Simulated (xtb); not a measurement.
# CH5BN− (SMILES [BH3-]N=C) at GFN-FF

What is the energy change on altering one bond length of CH5BN− at GFN-FF? 

The results are computed with xtb 6.7.1.

3 further runs of the same task are left out: 3 set aside as unsound or not needed.

## Step 1: The system as given

CH5BN−: 8 atoms, total charge -1, spin state singlet. SMILES: `[BH3-]N=C`. Geometry: relaxed at GFN2-xTB.

Bond lengths: B1–N2 1.547 Å, N2–C3 1.237 Å, B1–H4 1.227 Å, B1–H5 1.222 Å, B1–H6 1.227 Å, C3–H7 1.118 Å, C3–H8 1.106 Å. Angles: B1–N2–C3 122.9°, N2–B1–H4 109.8°, N2–B1–H5 108.3°, N2–B1–H6 109.4°, N2–C3–H7 126.8°, N2–C3–H8 120.8°, H4–B1–H5 110.1°, H4–B1–H6 109.4°, H5–B1–H6 109.9°, H7–C3–H8 112.4°.

## Step 2: Energy and forces at GFN-FF

xcontrol reads:

```
$chrg -1
$spin 0
$end
```

struc.xyz reads:

```xyz
8

B      0.165600     1.032650     0.317000
N      0.676790    -0.343350    -0.170270
C     -0.078150    -1.293200    -0.410600
H     -0.623460     1.495860    -0.501040
H      1.127090     1.777360     0.440280
H     -0.400090     0.897810     1.397340
H     -1.192360    -1.302570    -0.318090
H      0.324580    -2.264550    -0.754640
```

Started as:

```
$ xtb --gfnff --input xcontrol --grad -- struc.xyz > xtb.out
```

Log:

```text
* xtb version 6.7.1
[...]
         ::                     SUMMARY                     ::
         :::::::::::::::::::::::::::::::::::::::::::::::::::::
         :: total energy              -2.131985045399 Eh    ::
         :: gradient norm              0.077869250296 Eh/a0 ::
         ::.................................................::
         :: bond energy               -1.067166260829 Eh    ::
         :: angle energy               0.003022694691 Eh    ::
         :: torsion energy             0.000000351396 Eh    ::
         :: repulsion energy           0.037492269397 Eh    ::
         :: electrostat energy        -1.102483670581 Eh    ::
         :: dispersion energy         -0.002818687338 Eh    ::
         :: HB energy                  0.000000000000 Eh    ::
         :: XB energy                  0.000000000000 Eh    ::
         :: bonded atm energy         -0.000031742135 Eh    ::
         :: external energy            0.000000000000 Eh    ::
         :: add. restraining           0.000000000000 Eh    ::
         :: total charge              -1.000000000000 e     ::
[...]
molecular dipole:
                 x           y           z       tot (Debye)
 q only:       -0.505       0.193       0.107       1.401
           -------------------------------------------------
          | TOTAL ENERGY               -2.131985045399 Eh   |
          | GRADIENT NORM               0.077869250296 Eh/α |
           -------------------------------------------------
########################################################################
[WARNING] Runtime exception occurred
-1- gfnff_setup: Could not read topology file.
########################################################################
[...]
```

Standard error:

```text
normal termination of xtb
```

It took 0.017 s on 1 thread of AMD EPYC 9R45 (Zen 5), shared host.

## Step 3: The distorted shape, same level

input.xyz reads:

```xyz
8
start
B      0.25048     1.05288     0.15491
N      0.76166    -0.32312    -0.33236
C      0.00672    -1.27297    -0.57269
H     -0.53858     1.51609    -0.66313
H      1.21196     1.79759     0.27819
H     -0.40009     0.89781     1.39734
H     -1.10748    -1.28234    -0.48018
H      0.40946    -2.24432    -0.91673
```

Started as:

```
$ xtb input.xyz --gff --grad -c -1 > run.log
```

Log:

```text
* xtb version 6.7.1
[...]
         ::                     SUMMARY                     ::
         :::::::::::::::::::::::::::::::::::::::::::::::::::::
         :: total energy              -2.116705658582 Eh    ::
         :: gradient norm              0.115483015096 Eh/a0 ::
         ::.................................................::
         :: bond energy               -1.048153943658 Eh    ::
         :: angle energy               0.002820751230 Eh    ::
         :: torsion energy             0.000000331545 Eh    ::
         :: repulsion energy           0.035508678336 Eh    ::
         :: electrostat energy        -1.103983841688 Eh    ::
         :: dispersion energy         -0.002875939702 Eh    ::
         :: HB energy                  0.000000000000 Eh    ::
         :: XB energy                  0.000000000000 Eh    ::
         :: bonded atm energy         -0.000021694646 Eh    ::
         :: external energy            0.000000000000 Eh    ::
         :: add. restraining           0.000000000000 Eh    ::
         :: total charge              -1.000000000000 e     ::
[...]
molecular dipole:
                 x           y           z       tot (Debye)
 q only:       -0.637       0.136       0.343       1.872
           -------------------------------------------------
          | TOTAL ENERGY               -2.116705658582 Eh   |
          | GRADIENT NORM               0.115483015096 Eh/α |
           -------------------------------------------------
########################################################################
[WARNING] Runtime exception occurred
-1- gfnff_setup: Could not read topology file.
########################################################################
[...]
```

Standard error:

```text
normal termination of xtb
```

It took 0.017 s on 1 thread of AMD EPYC 9R45 (Zen 5), shared host.

## Step 4: Outcome

At GFN-FF:

```
                                                         quantity         value
                      first shape: steric energy (arbitrary zero)   -2.13199 Eh
                                   first shape: dispersion energy  -7.40 kJ/mol
                            first shape: largest force on an atom    2.592 eV/Å
                  distorted shape: steric energy (arbitrary zero)   -2.11671 Eh
                               distorted shape: dispersion energy  -7.55 kJ/mol
                        distorted shape: largest force on an atom    3.656 eV/Å
energy change with the B1–H6 bond stretched from 1.227 to 1.411 Å      0.416 eV
```

In words: With the B1–H6 bond stretched from 1.227 to 1.411 Å the energy rises by 0.42 eV (40.1 kJ/mol). The first shape isn't relaxed at this level, so the change isn't measured from a minimum. The largest force (first shape) is 2.59 eV/Å: the shape isn't a stationary point for this species at this level.
